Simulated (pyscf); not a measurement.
# Four-centre exchange: `[O]=[SiH][OH]` + `[FH]` → `[O]=[SiH][F]` + `[OH2]`

Gas phase, singlet surface, charge 0. Bonds broken: Si2–O3, F6–H7. Bonds formed: Si2–F6, O3–H7. Structures and frequencies: ωB97X-D3(BJ)/def2-SVP in PySCF. MP2 and CC: frozen core, UHF for open shells. ΔMP2 is the change of the MP2 total energy from the triple- to the quadruple-zeta basis.

Transition state (Å):

```xyz
7

O     -0.8151     0.1813     1.6873
Si    -1.3037     0.2599     0.2458
O     -0.8516    -1.0262    -0.8730
H     -2.5418     0.8324    -0.3024
H     -0.4107    -1.7788    -0.4524
F     -0.0884     1.0508    -1.0071
H     -0.1109     0.0139    -1.2962
```

One imaginary mode, 613i cm⁻¹; descent along it reached the two sides named, in the forms told below.

| bond | change | reactant side (Å) | saddle | product side |
|---|---|---|---|---|
| Si2–O3 | breaks | 1.682 | 1.764 | 1.972 |
| F6–H7 | breaks | 0.946 | 1.077 | 2.460 |
| Si2–F6 | forms | 2.209 | 1.916 | 1.631 |
| O3–H7 | forms | 1.875 | 1.345 | 0.972 |

Electronic energies relative to the separated reactants (kJ/mol):

```json
[
 {"level": "ωB97X-D3(BJ)/def2-TZVP", "barrier": "-9.0", "reaction energy": "-13.1", "reverse barrier": "4.1"},
 {"level": "PBE/def2-TZVP", "barrier": "-18.6", "reaction energy": "-16.9", "reverse barrier": "-1.7"},
 {"level": "r²SCAN/def2-TZVP", "barrier": "-20.1", "reaction energy": "-16.0", "reverse barrier": "-4.0"},
 {"level": "B3LYP-D3(BJ)/def2-TZVP", "barrier": "-5.6", "reaction energy": "-15.5", "reverse barrier": "9.9"},
 {"level": "PBE0-D3(BJ)/def2-TZVP", "barrier": "-15.4", "reaction energy": "-12.4", "reverse barrier": "-3.0"},
 {"level": "M06-2X/def2-TZVP", "barrier": "-14.1", "reaction energy": "-11.8", "reverse barrier": "-2.3"},
 {"level": "ωB97M-D3(BJ)/def2-TZVP", "barrier": "-9.6", "reaction energy": "-15.2", "reverse barrier": "5.6"},
 {"level": "HF/def2-TZVP", "barrier": "38.3", "reaction energy": "-14.4", "reverse barrier": "52.7"},
 {"level": "MP2/def2-QZVPP", "barrier": "-1.5", "reaction energy": "-13.9", "reverse barrier": "12.4"},
 {"level": "CCSD/def2-TZVPP", "barrier": "6.7", "reaction energy": "-14.4", "reverse barrier": "21.1"},
 {"level": "CCSD(T)/def2-TZVPP", "barrier": "0.7", "reaction energy": "-14.2", "reverse barrier": "14.9"},
 {"level": "CCSD(T)/def2-TZVPP + ΔMP2(QZVPP)", "barrier": "1.4", "reaction energy": "-14.9", "reverse barrier": "16.3"}
]
```

With CCSD(T)/def2-TZVPP + ΔMP2(QZVPP) energies and thermal terms (ideal gas, 1 atm, RRHO with modes under 100 cm⁻¹ raised to 100, one conformer, R ln 2 for chiral ones without a mode under 150 cm⁻¹), in kJ/mol:

```
T (K)   ΔH‡    ΔG‡     ΔH     ΔG
-----  ----  -----  -----  -----
298    -0.4   42.1  -13.9  -17.3
600    -2.6   86.3  -15.6  -20.2
900    -2.4  130.8  -17.5  -22.1
1200   -1.1  175.0  -19.2  -23.3
```

On the reactant side the descent ends in an adduct with a F–Si contact, 24.1 kJ/mol under the separated species and 15.1 kJ/mol under the saddle at ωB97X-D3(BJ)/def2-TZVP. On the product side the descent ends in an adduct with a O–Si contact, 109.0 kJ/mol under the separated species and 113.1 kJ/mol under the saddle at ωB97X-D3(BJ)/def2-TZVP. At ωB97X-D3(BJ), PBE, r²SCAN, B3LYP-D3(BJ), PBE0-D3(BJ), M06-2X, ωB97M-D3(BJ), MP2 the saddle lies under the separated reactants, which points to a path from their complex (located at ωB97X-D3(BJ) alone). At PBE, r²SCAN, PBE0-D3(BJ), M06-2X the saddle lies under the separated products, which points to a path from their complex (located at ωB97X-D3(BJ) alone). What is counted as formed (F–Si) is already present as a longer contact in the reactant adduct; forming that adduct is a step of its own. What is counted as broken (O–Si) persists as a longer contact in the product adduct; parting that adduct is a step of its own. O=SiH–OH lies 41.2 kJ/mol over its isomer HO–Si:–OH [singlet] (electronic energy, ωB97M-D3(BJ)). O=SiH–F lies 66.3 kJ/mol over its isomer HO–Si:–F [singlet] (electronic energy, ωB97M-D3(BJ)). One saddle was located; it need not be the lowest between these sides. The CCSD(T) − MP2 part came from the unnamed code, without density fitting, on the same reference.
